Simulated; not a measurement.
Input:

```yaml
crystal:
  periodic: [false, false, false]
  atoms:
    - { symbol: B, position_ang: [0.0, 0.0, 0.0] }
    - { symbol: H, position_ang: [0.0, 0.0, 1.54] }
    - { symbol: H, position_ang: [1.0305, 0.0, -0.595] }
    - { symbol: C, position_ang: [-1.3856, 0.0, -0.8] }
    - { symbol: H, position_ang: [-1.9458, -0.9305, -0.5708] }
    - { symbol: H, position_ang: [-1.9898, 0.8797, -0.4946] }
    - { symbol: H, position_ang: [-1.1839, 0.0508, -1.8903] }
    - { symbol: S, position_ang: [0.0915, -2.0763, 0.6906] }
    - { symbol: H, position_ang: [-0.666, -2.8867, -0.1635] }
    - { symbol: H, position_ang: [0.0385, -0.8742, 1.6662] }
basis:
  gaussian: { orbitals: "6-31G*" }
hamiltonian:
  xc: b3lyp
  dispersion: d4
relax:
  f_tol: 0.15
  max_steps: 25
  restrain:
    - { distance: [0, 7], at: 1.89, k: 30.0 }
    - { distance: [9, 1], at: 0.66, k: 30.0 }
    - { distance: [0, 1], at: 2.39, k: 30.0 }
    - { distance: [9, 7], at: 2.6, k: 30.0 }
```

Launched with:

```bash
$ dft run input.yaml --threads 1 --pin off --max-ram 2048MiB --backend cpu --events-out ev --progress --plain --runs-dir out
```

Hardware: 1 thread of Arm Neoverse V1, with other jobs on the host.

Q: Roughly how long does this run take, and how much memory?

A: 35 s, with a peak of 0.13 GiB, for 12 ionic steps.
